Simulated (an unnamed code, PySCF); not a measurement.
Enthalpy of formation at 298 K: 8 cases among radicals of organics with oxygen, in kcal/mol, species as SMILES. Conventions: six Cartesian d functions in 6-31G* and its kin unless marked 5d; no spin-orbit coupling; open shells spin-unrestricted; no dispersion term unless named; non-relativistic; frozen cores in correlated levels. CBS marks a two-point X^-3 extrapolation of the correlation energy; Hartree-Fock from the larger set. The bracket is a focal-point correction in the basis named. Ab initio and DFT rows: single points at B3LYP-D3(BJ) geometries (unnamed code), with unscaled harmonic terms from B3LYP/6-31G* (unnamed code) at its own minima, enthalpies of formation by atomisation with measured atoms. A UHF reference is markedly spin-contaminated in at least one set, which strains HF and MP2.

Coupled cluster (unnamed code) is a level with limits of its own, used here on species with T1 under 0.025 (0.045 for open shells) and stable references: (a) RI-MP2/CBS(cc-pVTZ,cc-pVQZ)+[CCSD(T)-MP2]/cc-pVDZ; (b) RI-MP2/CBS(cc-pVTZ,cc-pVQZ)+[CCSD(T)-MP2]/cc-pVTZ; (c) CCSD(T)/CBS(cc-pVTZ,cc-pVQZ).

```csv
species,atoms,coupled cluster,difference of M06-2X/6-31G* (5d) (PySCF),difference of HF/6-31G* (unnamed code),difference of BP86/6-31G* (5d) (PySCF),difference of MP2/3-21G (unnamed code),difference of B3LYP-D3(BJ)/def2-TZVPD (unnamed code + dftd3),difference of PBE0/def2-TZVPD (unnamed code)
[C]1=CO1,4,97.5 (c),-3.6,146.0,-29.4,85.7,-4.2,-8.4
[C]#CO,4,99.6 (c),0.2,143.6,-21.5,72.6,-4.6,-7.5
OC[CH2],8,-5.4 (b),5.4,195.6,-18.7,115.8,-1.3,-1.2
C[C](C)O,11,-23.6 (a),3.1,268.9,-29.6,150.8,-1.3,-2.7
CC(CO)[CH2],14,-15.5 (c),0.3,335.0,-35.6,182.4,-2.2,-4.0
[CH2]OC(C)C,14,-13.5 (c),-5.9,332.3,-43.9,176.1,-4.8,-5.4
[CH2]C(OC)OC,15,-39.3 (b),-6.4,384.0,-48.9,207.8,-0.9,-1.6
C[C](C)CCO,17,-25.6 (b),-0.8,407.1,-45.0,220.7,-2.6,-5.4
```

| level | cases | mean signed difference | mean absolute difference | median absolute difference | largest absolute difference |
|---|---|---|---|---|---|
| M06-2X/6-31G* (5d) (PySCF) | 8 | -0.96 | 3.21 | 3.35 | 6.4 |
| HF/6-31G* (unnamed code) | 8 | 276.56 | 276.56 | 300.60 | 407.1 |
| BP86/6-31G* (5d) (PySCF) | 8 | -34.08 | 34.08 | 32.60 | 48.9 |
| MP2/3-21G (unnamed code) | 8 | 151.49 | 151.49 | 163.45 | 220.7 |
| B3LYP-D3(BJ)/def2-TZVPD (unnamed code + dftd3) | 8 | -2.74 | 2.74 | 2.40 | 4.8 |
| PBE0/def2-TZVPD (unnamed code) | 8 | -4.53 | 4.53 | 4.70 | 8.4 |

M06-2X/6-31G* (5d) lies above in 4 of 8 cases and within 2 kcal/mol in 3; mean signed difference -0.96 kcal/mol, mean absolute 3.21 kcal/mol (3.08 over the 4 cases of up to 11 atoms, 3.35 over the larger). These figures hold for the species listed.

How the rows were picked: cases drawn at random among the computed members of the class with clean coupled-cluster diagnostics. The batch they came from held 35 cases of this property in the class: 5 with a tabulated value, 23 with clean coupled cluster alone, 7 with neither, which enter no statistics. The levels are drawn from those run on every case listed, the commonest habits more often. No case is left out for the size of its miss. Left out are saddle points of the reference geometry, anions that the best level run finds unbound, excited spin states, species near biochemistry, 298 K rows of species without real B3LYP wavenumbers, cases with under five habitual levels, runs that failed or that the program found above a lower state of the same kind, table entries that another table contradicts, and a share of species set aside by lot.
